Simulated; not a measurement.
## adamantane-like cage (HGe)3(YGe)O6: computed trends

12 gas-phase species were relaxed and their properties computed with B3LYP-D3(BJ)/def2-SVP // PBE0-D3(BJ)/def2-SVP. The level after // gave the geometry. B3LYP has the VWN-RPA correlation part, as in Gaussian.

Orbital energies are measured against the vacuum level.

A: adamantane-like cage (HGe)3(Ge)O6, radical (13 atoms, charge 0, multiplicity 2)
B: adamantane-like cage (HGe)3(ethylGe)O6 (20 atoms, charge 0, multiplicity 1)
C: adamantane-like cage (HGe)3(isopropylGe)O6 (23 atoms, charge 0, multiplicity 1)
D: adamantane-like cage (HGe)3(n-butylGe)O6 (26 atoms, charge 0, multiplicity 1)
E: adamantane-like cage (HGe)3(tert-butylGe)O6 (26 atoms, charge 0, multiplicity 1)
F: adamantane-like cage (HGe)3(vinylGe)O6 (18 atoms, charge 0, multiplicity 1)
G: adamantane-like cage (HGe)3(benzylGe)O6 (27 atoms, charge 0, multiplicity 1)
H: adamantane-like cage (HGe)3(phenylGe)O6 (24 atoms, charge 0, multiplicity 1)
I: adamantane-like cage (HGe)3(trifluoromethylGe)O6 (17 atoms, charge 0, multiplicity 1)
J: adamantane-like cage (HGe)3(2,2,2-trifluoroethylGe)O6 (20 atoms, charge 0, multiplicity 1)
K: adamantane-like cage (HGe)3(cyclopentylGe)O6 (27 atoms, charge 0, multiplicity 1)
L: adamantane-like cage (HGe)3(but-3-enylGe)O6 (24 atoms, charge 0, multiplicity 1)

| species | HOMO (eV) | LUMO (eV) | HOMO–LUMO gap (eV) | dipole moment (D) |
|---|---|---|---|---|
| A | – | – | – | 0.45 |
| B | -8.31 | -0.26 | 8.05 | 1.47 |
| C | -8.18 | -0.26 | 7.91 | 1.53 |
| D | -8.30 | -0.25 | 8.05 | – |
| E | -7.98 | -0.28 | 7.71 | 1.54 |
| F | -8.30 | -1.05 | 7.25 | 1.36 |
| G | -6.77 | -0.61 | 6.15 | – |
| H | -7.41 | -1.09 | 6.32 | 1.79 |
| I | -8.77 | -0.75 | 8.01 | 2.00 |
| J | -8.59 | -0.50 | 8.08 | 1.70 |
| K | -8.26 | -0.24 | 8.02 | – |
| L | -7.32 | -0.38 | 6.94 | – |

The HOMO runs from -8.77 eV (I) to -6.77 eV (G), a spread of 2.00 eV. The LUMO runs from -1.09 eV (H) to -0.24 eV (K), a spread of 0.85 eV. The HOMO–LUMO gap runs from 6.15 eV (G) to 8.08 eV (J), a spread of 1.93 eV. The dipole moment runs from 0.45 D (A) to 2.00 D (I), a spread of 1.55 D.

PBE-D3(BJ)/def2-SVP // PBE0-D3(BJ)/def2-SVP minus the first level at the same geometries, species by species (eV):

```
species  HOMO–LUMO gap
-------  -------------
A                    –
B                -2.14
C                -2.01
D                -2.14
E                -1.82
F                -2.23
G                -1.47
H                -1.48
I                -2.14
J                -2.14
K                -2.11
L                -1.62
```

The mean shift of the HOMO–LUMO gap is -1.93 eV.

Derived quantity: electronic energy of homolysis of the metal–ligand bond (relaxed doublet parts, no counterpoise, zero-point or spin–orbit term), in kcal/mol. Level 1: B3LYP-D3(BJ)/def2-SVP // PBE0-D3(BJ)/def2-SVP. Level 2: CAM-B3LYP-D3(BJ)/def2-SVP // PBE0-D3(BJ)/def2-SVP. Level 3: PBE-D3(BJ)/def2-SVP // PBE0-D3(BJ)/def2-SVP.

```tsv
case	level 1	level 2	level 3
benzyl	74.1	77.0	73.4
trifluoromethyl	76.4	79.0	76.2
cyclopentyl	80.8	82.9	79.8
isopropyl	81.8	83.9	81.0
ethyl	84.9	87.3	84.8
n-butyl	85.5	87.8	85.2
but-3-enyl	85.8	88.2	85.5
2,2,2-trifluoroethyl	86.3	89.2	86.3
vinyl	94.7	97.2	93.8
phenyl	96.9	99.4	95.1
```

At level 1 the values run from 74.1 to 96.9 kcal/mol. Level 2 differs from level 1 by 2.5 kcal/mol on average, and both put the cases in the same order. In def2-SVP the basis set superposition error makes bonds too strong.

Limits: lone species in the gas phase, one start for each with no search for lower structures at the DFT level, no frequency check at the DFT level, no zero-point, thermal or spin–orbit terms unless named.

Codes: unnamed code.
